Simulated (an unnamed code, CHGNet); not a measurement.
**Tetradymite Bi₂Se₃: equilibrium volume per atom by level of theory**

No measured value is used here.

```csv
level (code),value (Å³/atom)
CHGNet 0.3.0,29.87
LDA (unnamed code),27.15
PBE (unnamed code),?
PBEsol (unnamed code),28.17
PBE-D3(BJ) (unnamed code),?
rVV10 (unnamed code),29.98
r²SCAN (unnamed code),30.26
PBE0-D4 (unnamed code),27.81
```

Task: Fill in the missing entries.

Result: 
- PBE (unnamed code), value (Å³/atom): 31.88
- PBE-D3(BJ) (unnamed code), value (Å³/atom): 28.23

Density-functional levels without +SOC have no spin–orbit coupling. LDA: LDA has no dispersion term either, though it tends to give short spacings of layers, chains or molecules. PBE, r²SCAN: for a layered or molecular solid the relaxed cell lies over 5 % above the published volume, where the minimum can be shallow. PBE, PBEsol, r²SCAN: the cell comes from a level without a dispersion term, which matters for the spacing of layers, chains or molecules. Cutoffs and k meshes differ between the levels. The unnamed code's density-functional and Hartree–Fock values are scalar-relativistic unless marked +SOC, with PAW data made under PBE.

Machine-learned potentials (CHGNet 0.3.0) are trained on DFT data: a solid inside that data is no test of them.
